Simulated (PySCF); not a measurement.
Isomers of C5H4S.

All values: PBE0/pcSseg-1 (PySCF) at PBE0-D3(BJ)/def2-SVP geometries, gas phase, one conformer each.

Problem. Rank by the highest Hirshfeld charge on any atom, lowest value first.
A. `C#CC(C)=C=S`
B. `C1=CC(=S)C=C1` (cyclopentadienethione)
C. `[CH:1]#[C:2][C:3](=[S:4])[CH:5]=[CH2:6]` with C2–C3–C5–C6 0°

Solution. B (+0.061 e), A (+0.096 e), C (+0.107 e).

Problem. Rank by dipole moment, highest first.
A. `[CH:1]#[C:2][C:3](=[S:4])[CH:5]=[CH2:6]` with C2–C3–C5–C6 0°
B. `C#CC(C)=C=S`
C. `S=C1C=CC=C1` (cyclopentadienethione)

Solution. A (3.03 D), C (2.33 D), B (1.06 D).

All values together:

| SMILES | μ (D) | HOMO (eV) | LUMO (eV) | lowest IAO charge (e) | highest IAO charge (e) | lowest Hirshfeld charge (e) | highest Hirshfeld charge (e) |
| --- | --- | --- | --- | --- | --- | --- | --- |
| C#C/C=C/C=S | 3.13 | -6.62 | -3.17 | -0.199 (C) | +0.211 (H) | -0.108 (S) | +0.105 (H) |
| S=C1C=CC=C1 | 2.33 | -6.80 | -3.60 | -0.183 (C) | +0.169 (H) | -0.069 (C) | +0.061 (H) |
| C#CC(=S)C=C | 3.03 | -6.70 | -3.15 | -0.254 (C) | +0.212 (H) | -0.096 (S) | +0.107 (H) |
| C#CC(C)=C=S | 1.06 | -6.24 | -2.44 | -0.396 (C) | +0.204 (H) | -0.114 (C) | +0.096 (H) |

Conformers: `[CH:1]#[C:2]/[CH:3]=[CH:4]/[CH:5]=[S:6]` with C3–C4–C5–S6 180°; `[CH:1]#[C:2][C:3](=[S:4])[CH:5]=[CH2:6]` with C2–C3–C5–C6 0°.

Run times: 4 timed runs behind this (PBE0/pcSseg-1 NMR shielding; inputs of 10 atoms) needed 11 to 20 s of wall time each, on one thread (processor not recorded).
